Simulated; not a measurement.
For 1T (CdI2-type) ZrTe2, PBE (plane waves, PAW) gives:

```
Quantity                                 Value
------------------------------  --------------
equilibrium lattice constant a         3.971 Å
c axis length                          7.050 Å
enthalpy of formation           -0.892 eV/atom
```

Task: What does HSE06 (plane waves, PAW) give for the same quantities?

Result: 
- lattice constant a: 3.986 Å (increases by 0.4 %)
- lattice parameter c: 7.064 Å (rises by 0.2 %)
- formation enthalpy: -1.071 eV/atom (moves by -0.179 eV/atom)

Changes are worked out from the printed values. PBE ran on 18×18×8 k-points at a 520 eV cutoff, HSE06 on 9×9×4 at 460 eV. The layers are weakly bound, so the small change in c may come from these settings rather than from the functional.

Unless a cell is named, each level is at its own relaxed cell (PBE 32.10, HSE06 32.41 Å³/atom).

Levels without +SOC leave out spin–orbit coupling, which shifts energies and cells of such heavy elements.

Caveats: the cell comes from a level without a dispersion term, which matters for the spacing of layers, chains or molecules (PBE, HSE06); the relaxation could not lower the start's symmetry, so the cell can be a saddle point above a distorted one (PBE, HSE06). The program's density-functional and Hartree–Fock values are scalar-relativistic unless marked +SOC, with PAW data made under PBE.
